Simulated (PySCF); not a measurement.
# AlH4: NMR shifts at several levels of theory

Aim: compute the NMR shifts of AlH4 (`[AlH4-]`) at several levels, and see how far they spread and what each costs.

The runs use PySCF 2.14.0, with density-fitted response routines of our own; the level of theory stands in each step. All values are computed, except where a source is named. Atoms count from 0, in the outputs and in this text.

## (1) The starting structure

5 atoms, charge -1, multiplicity 1; geometry from: PBE0-D3(BJ)/def2-SVP.

Bonds of the start (Å): Al0–H1 1.65, Al0–H2 1.65, Al0–H3 1.65, Al0–H4 1.65.

## (2) Shielding tensors: OPBE/pcSseg-1

What the job is given:

```
{"job": {"kind": "nmr", "xc": "OPBE", "basis": "pcSseg-1", "pop": false}, "charge": -1, "multiplicity": 1}
Al     0.003496     0.001299    -0.006877
H      0.623103     1.190723    -0.969276
H     -1.084497     0.656757     1.047481
H      1.226709    -0.715016     0.838982
H     -0.751561    -1.128063    -0.944690
```

Level: GIAO OPBE/pcSseg-1 NMR shielding, non-relativistic, gas phase.

Output:

```text
coarse grid: 4104 points
cycle   1  E = -244.7416467127  dE = -3.422e-01  |g| = 2.194e-01  |ddm| = 1.729e+00
cycle   2  E = -244.7633421730  dE = -2.170e-02  |g| = 1.331e-01  |ddm| = 7.522e-01
cycle   3  E = -244.7734986056  dE = -1.016e-02  |g| = 2.738e-02  |ddm| = 2.885e-01
cycle   4  E = -244.7736912508  dE = -1.926e-04  |g| = 1.740e-03  |ddm| = 3.760e-02
cycle   5  E = -244.7736916473  dE = -3.965e-07  |g| = 3.779e-04  |ddm| = 4.674e-03
final grid: 33384 points
cycle   6  E = -244.7819641569  dE = -1.518e-05  |g| = 9.163e-03  |ddm| = 1.080e-02
cycle   7  E = -244.7819671568  dE = -3.000e-06  |g| = 5.682e-03  |ddm| = 8.734e-03
cycle   8  E = -244.7819708090  dE = -3.652e-06  |g| = 3.737e-04  |ddm| = 4.855e-03
cycle   9  E = -244.7819708725  dE = -6.350e-08  |g| = 5.451e-06  |ddm| = 6.870e-04
cycle  10  E = -244.7819708725  dE = -4.377e-12  |g| = 2.910e-07  |ddm| = 6.156e-06
converged SCF energy = -244.7819708725

GIAO shielding tensors (ppm)
atom      isotropic    diamagn.    paramagn.     s11        s22        s33       span
  0 Al     495.905     795.477    -299.573    495.867    495.914    495.932      0.064
  1 H       28.154      29.311      -1.156     26.590     26.590     31.283      4.694
  2 H       28.154      29.310      -1.156     26.589     26.590     31.283      4.693
  3 H       28.154      29.311      -1.157     26.589     26.590     31.283      4.694
  4 H       28.154      29.311      -1.157     26.589     26.590     31.282      4.693
```

It took 1.3 s on 1 thread, shared host.

The references, computed at this level on geometries of the same kind, shield at (ppm): 1H TMS 31.23, 27Al AlH4- 495.9. Their shielding less the atom's gives the shift. The references are single molecules in the gas phase. Shifts against hydride references such as AlH4− lie on their own scale. This molecule is itself the reference for 27Al, where its shift is zero by definition. Atoms listed in one row are averaged.

| atoms | environment | σ (ppm) | δ (ppm) |
| --- | --- | --- | --- |
| H1, H2, H3, H4 | hydrogen on an aluminium | 28.15 | 3.07 |
| Al0 | aluminium bonded to 4 H | 495.9 | 0.0 |

## (3) NMR shieldings: B97-D/pcSseg-1

What the job is given:

```
{"job": {"kind": "nmr", "xc": "B97-D", "basis": "pcSseg-1", "pop": false}, "charge": -1, "multiplicity": 1}
Al     0.003496     0.001299    -0.006877
H      0.623103     1.190723    -0.969276
H     -1.084497     0.656757     1.047481
H      1.226709    -0.715016     0.838982
H     -0.751561    -1.128063    -0.944690
```

With the program's defaults for keys left out, this is: GIAO B97-D/pcSseg-1 NMR shielding, non-relativistic, gas phase.

Output:

```text
coarse grid: 4104 points
cycle   1  E = -244.7987190497  dE = -3.452e-01  |g| = 2.242e-01  |ddm| = 1.731e+00
cycle   2  E = -244.8210431884  dE = -2.232e-02  |g| = 1.302e-01  |ddm| = 7.276e-01
cycle   3  E = -244.8306002767  dE = -9.557e-03  |g| = 2.366e-02  |ddm| = 2.701e-01
cycle   4  E = -244.8307521274  dE = -1.519e-04  |g| = 3.523e-03  |ddm| = 3.610e-02
cycle   5  E = -244.8307540581  dE = -1.931e-06  |g| = 4.583e-04  |ddm| = 2.095e-03
final grid: 33384 points
cycle   6  E = -244.8322413014  dE = -1.078e-05  |g| = 7.107e-03  |ddm| = 5.876e-03
cycle   7  E = -244.8322433247  dE = -2.023e-06  |g| = 3.742e-03  |ddm| = 2.739e-03
cycle   8  E = -244.8322441931  dE = -8.685e-07  |g| = 1.961e-04  |ddm| = 1.408e-03
cycle   9  E = -244.8322442084  dE = -1.530e-08  |g| = 5.298e-06  |ddm| = 3.423e-04
cycle  10  E = -244.8322442085  dE = -1.052e-11  |g| = 9.528e-07  |ddm| = 1.030e-05
converged SCF energy = -244.8322442085

GIAO shielding tensors (ppm)
atom      isotropic    diamagn.    paramagn.     s11        s22        s33       span
  0 Al     496.807     794.978    -298.171    496.771    496.815    496.835      0.065
  1 H       28.421      29.606      -1.185     26.850     26.851     31.561      4.711
  2 H       28.420      29.605      -1.185     26.850     26.850     31.561      4.711
  3 H       28.420      29.606      -1.185     26.850     26.850     31.561      4.711
  4 H       28.420      29.605      -1.185     26.850     26.850     31.560      4.711
```

Wall time 1.4 s (1 thread, shared host).

This run: δ Al0 0.0, H1 2.99 ppm (means over like atoms).

## (4) NMR shieldings: BHandHLYP/pcSseg-1

What the job is given:

```
{"job": {"kind": "nmr", "xc": "BHandHLYP", "basis": "pcSseg-1", "pop": false}, "charge": -1, "multiplicity": 1}
Al     0.003496     0.001299    -0.006877
H      0.623103     1.190723    -0.969276
H     -1.084497     0.656757     1.047481
H      1.226709    -0.715016     0.838982
H     -0.751561    -1.128063    -0.944690
```

Level: GIAO BHandHLYP/pcSseg-1 NMR shielding, non-relativistic, gas phase.

Output:

```text
coarse grid: 4104 points
cycle   1  E = -244.8108111796  dE = -4.678e-01  |g| = 1.606e-01  |ddm| = 1.646e+00
cycle   2  E = -244.8256140036  dE = -1.480e-02  |g| = 3.724e-02  |ddm| = 4.575e-01
cycle   3  E = -244.8262484984  dE = -6.345e-04  |g| = 1.023e-02  |ddm| = 7.199e-02
cycle   4  E = -244.8262786596  dE = -3.016e-05  |g| = 2.534e-03  |ddm| = 1.758e-02
cycle   5  E = -244.8262794677  dE = -8.081e-07  |g| = 1.914e-04  |ddm| = 2.481e-03
final grid: 33384 points
cycle   6  E = -244.8289630917  dE = -9.568e-07  |g| = 5.434e-04  |ddm| = 2.932e-03
cycle   7  E = -244.8289631337  dE = -4.195e-08  |g| = 2.500e-04  |ddm| = 8.320e-04
cycle   8  E = -244.8289631413  dE = -7.671e-09  |g| = 1.092e-05  |ddm| = 1.895e-04
cycle   9  E = -244.8289631414  dE = -1.203e-10  |g| = 2.492e-06  |ddm| = 5.875e-05
converged SCF energy = -244.8289631414

GIAO shielding tensors (ppm)
atom      isotropic    diamagn.    paramagn.     s11        s22        s33       span
  0 Al     494.267     792.906    -298.639    494.230    494.274    494.297      0.067
  1 H       28.457      29.344      -0.887     26.816     26.816     31.738      4.922
  2 H       28.456      29.343      -0.887     26.816     26.816     31.737      4.922
  3 H       28.457      29.344      -0.887     26.816     26.816     31.738      4.922
  4 H       28.456      29.343      -0.887     26.815     26.816     31.737      4.922
```

It took 1 s on 1 thread, shared host.

In short: δ Al0 0.0, H1 2.99 ppm (means over like atoms).

## (5) Nuclear shieldings: LC-wPBE/pcSseg-1

What the job is given:

```
{"job": {"kind": "nmr", "xc": "LC-wPBE", "basis": "pcSseg-1", "pop": false}, "charge": -1, "multiplicity": 1}
Al     0.003496     0.001299    -0.006877
H      0.623103     1.190723    -0.969276
H     -1.084497     0.656757     1.047481
H      1.226709    -0.715016     0.838982
H     -0.751561    -1.128063    -0.944690
```

Level: GIAO LC-wPBE/pcSseg-1 NMR shielding, non-relativistic, gas phase.

Output:

```text
coarse grid: 4104 points
cycle   1  E = -244.7338111194  dE = -5.223e-01  |g| = 1.767e-01  |ddm| = 1.603e+00
cycle   2  E = -244.7515522819  dE = -1.774e-02  |g| = 3.272e-02  |ddm| = 4.369e-01
cycle   3  E = -244.7520735339  dE = -5.213e-04  |g| = 5.309e-03  |ddm| = 8.006e-02
cycle   4  E = -244.7520921403  dE = -1.861e-05  |g| = 1.986e-03  |ddm| = 1.878e-02
cycle   5  E = -244.7520928436  dE = -7.033e-07  |g| = 3.378e-04  |ddm| = 2.520e-03
final grid: 33384 points
cycle   6  E = -244.7605550349  dE = -3.027e-06  |g| = 2.196e-03  |ddm| = 3.051e-03
cycle   7  E = -244.7605552359  dE = -2.010e-07  |g| = 9.703e-04  |ddm| = 8.172e-04
cycle   8  E = -244.7605552871  dE = -5.111e-08  |g| = 1.645e-05  |ddm| = 2.376e-04
cycle   9  E = -244.7605552872  dE = -1.734e-10  |g| = 3.843e-06  |ddm| = 6.707e-05
converged SCF energy = -244.7605552872

GIAO shielding tensors (ppm)
atom      isotropic    diamagn.    paramagn.     s11        s22        s33       span
  0 Al     489.551     793.646    -304.095    489.512    489.560    489.582      0.070
  1 H       28.289      29.133      -0.844     26.630     26.630     31.606      4.976
  2 H       28.288      29.132      -0.844     26.630     26.630     31.605      4.976
  3 H       28.289      29.133      -0.844     26.630     26.630     31.606      4.976
  4 H       28.288      29.133      -0.845     26.629     26.630     31.605      4.976
```

Wall time 1.5 s (1 thread, shared host).

In short: δ Al0 0.0, H1 3.04 ppm (means over like atoms).

## (6) NMR shieldings: LDA/pcSseg-2

What the job is given:

```
{"job": {"kind": "nmr", "xc": "LDA", "basis": "pcSseg-2", "pop": false}, "charge": -1, "multiplicity": 1}
Al     0.003496     0.001299    -0.006877
H      0.623103     1.190723    -0.969276
H     -1.084497     0.656757     1.047481
H      1.226709    -0.715016     0.838982
H     -0.751561    -1.128063    -0.944690
```

With the program's defaults for keys left out, this is: GIAO LDA/pcSseg-2 NMR shielding, non-relativistic, gas phase.

Output:

```text
coarse grid: 4104 points
cycle   1  E = -243.7171136737  dE = -3.469e-01  |g| = 2.391e-01  |ddm| = 1.494e+00
cycle   2  E = -243.7314634259  dE = -1.435e-02  |g| = 1.843e-01  |ddm| = 7.736e-01
cycle   3  E = -243.7504718607  dE = -1.901e-02  |g| = 4.969e-02  |ddm| = 3.442e-01
cycle   4  E = -243.7509663011  dE = -4.944e-04  |g| = 1.577e-03  |ddm| = 4.622e-02
cycle   5  E = -243.7509669304  dE = -6.292e-07  |g| = 6.107e-04  |ddm| = 4.624e-03
final grid: 33384 points
cycle   6  E = -243.7517919577  dE = -2.290e-06  |g| = 1.171e-03  |ddm| = 7.357e-03
cycle   7  E = -243.7517920074  dE = -4.969e-08  |g| = 1.129e-03  |ddm| = 3.581e-03
cycle   8  E = -243.7517926189  dE = -6.115e-07  |g| = 2.154e-04  |ddm| = 1.809e-03
cycle   9  E = -243.7517926219  dE = -3.001e-09  |g| = 2.820e-06  |ddm| = 7.141e-05
cycle  10  E = -243.7517926219  dE = -4.093e-12  |g| = 4.686e-07  |ddm| = 3.552e-06
converged SCF energy = -243.7517926219

GIAO shielding tensors (ppm)
atom      isotropic    diamagn.    paramagn.     s11        s22        s33       span
  0 Al     465.121     794.537    -329.416    465.077    465.132    465.154      0.077
  1 H       27.374      28.218      -0.844     25.792     25.792     30.539      4.747
  2 H       27.374      28.216      -0.843     25.791     25.792     30.538      4.747
  3 H       27.374      28.218      -0.844     25.791     25.792     30.539      4.747
  4 H       27.373      28.218      -0.844     25.791     25.792     30.538      4.747
```

Run time: 2.4 s. Hardware: 1 thread, shared host.

This run: δ Al0 0.0, H1 3.40 ppm (means over like atoms).

## (7) NMR shieldings: BLYP/pcSseg-2

What the job is given:

```
{"job": {"kind": "nmr", "xc": "BLYP", "basis": "pcSseg-2", "pop": false}, "charge": -1, "multiplicity": 1}
Al     0.003496     0.001299    -0.006877
H      0.623103     1.190723    -0.969276
H     -1.084497     0.656757     1.047481
H      1.226709    -0.715016     0.838982
H     -0.751561    -1.128063    -0.944690
```

With the program's defaults for keys left out, this is: GIAO BLYP/pcSseg-2 NMR shielding, non-relativistic, gas phase.

Output:

```text
coarse grid: 4104 points
cycle   1  E = -244.8091965014  dE = -3.416e-01  |g| = 2.487e-01  |ddm| = 1.549e+00
cycle   2  E = -244.8249653367  dE = -1.577e-02  |g| = 1.788e-01  |ddm| = 7.824e-01
cycle   3  E = -244.8438935831  dE = -1.893e-02  |g| = 4.106e-02  |ddm| = 3.512e-01
cycle   4  E = -244.8443626966  dE = -4.691e-04  |g| = 3.843e-03  |ddm| = 4.853e-02
cycle   5  E = -244.8443635438  dE = -8.472e-07  |g| = 8.294e-04  |ddm| = 3.093e-03
final grid: 33384 points
cycle   6  E = -244.8495625075  dE = -5.131e-06  |g| = 1.673e-03  |ddm| = 7.331e-03
cycle   7  E = -244.8495625097  dE = -2.160e-09  |g| = 1.759e-03  |ddm| = 4.171e-03
cycle   8  E = -244.8495633688  dE = -8.591e-07  |g| = 3.443e-05  |ddm| = 2.001e-03
cycle   9  E = -244.8495633693  dE = -5.195e-10  |g| = 1.305e-05  |ddm| = 7.862e-05
converged SCF energy = -244.8495633693

GIAO shielding tensors (ppm)
atom      isotropic    diamagn.    paramagn.     s11        s22        s33       span
  0 Al     472.886     792.977    -320.091    472.847    472.895    472.915      0.068
  1 H       28.180      29.013      -0.833     26.654     26.654     31.232      4.579
  2 H       28.180      29.012      -0.832     26.653     26.654     31.232      4.578
  3 H       28.180      29.013      -0.833     26.653     26.654     31.232      4.579
  4 H       28.179      29.013      -0.833     26.653     26.654     31.231      4.578
```

Wall time 3.2 s (1 thread, shared host).

Key values: δ Al0 0.0, H1 3.20 ppm (means over like atoms).

[end of part 1 of 2]
